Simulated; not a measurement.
Job for the program: R-CCSD(T)/def2-TZVPPD on CHN (SMILES C#N) with ghost functions. Files ending in .json are basis or fitting sets from the Basis Set Exchange.

Input:
```yaml
crystal:
  periodic: [false, false, false]
  atoms:
    - {symbol: C, position_ang: [1.10801620, -0.16739859, 1.03910764]}
    - {symbol: N, position_ang: [0.22939679, 0.01627081, 1.74955533]}
    - {symbol: H, position_ang: [1.92702125, -0.33863846, 0.37684495]}
basis:
  gaussian:
    orbitals: def2-TZVPPD.json
    ghost_atoms:
      - {symbol: I, position_ang: [-2.73197155, 0.65438593, 4.15576346]}
      - {symbol: H, position_ang: [-1.49230856, 0.38456790, 3.14628046]}
magnetization: {spin_polarized: false}
correlation: {method: ccsd_t, electrons: outside_noble_gas}
scf: {lower_state_search: off}
```

The head of its log:

```
WARN dft: RAYON_NUM_THREADS=1 ignored (pool sized by the plan → 1); use --threads N
Functional definition: HF
these checks for a lower state are left out or cut short: stability, starts, cluster_reference, orbital_swaps, neighbouring_geometries, increment
integrals: 0.47 GiB planned
999 factors; integrals over basis functions are off by at most 6.9e-4 eV
mean field: 0.29 GiB planned
mean field evaluation 1: about -2526.3646 eV, gradient 2.8e1 eV
mean field evaluation 2: about -2526.3665 eV, gradient 2.8e1 eV
mean field evaluation 4: about -2528.2565 eV, gradient 2.7e0 eV
mean field evaluation 8: about -2528.2869 eV, gradient 1.4e-4 eV
mean field -2528.28690531 eV, -92.9128300356 hartree, gradient 1.6e-6 eV, S^2 0.000000; 0 other end points of the search recorded, 0 dependent functions left out
2 core orbitals not correlated
reference -2528.28690531 eV, -92.9128300356 hartree; 5, 5 occupied and 160, 160 virtual orbitals, 999 factors
```

Problem. Predict the final total energy.

Solution. -93.2790 hartree (reference determinant -92.9128, T1 diagnostic 0.014).
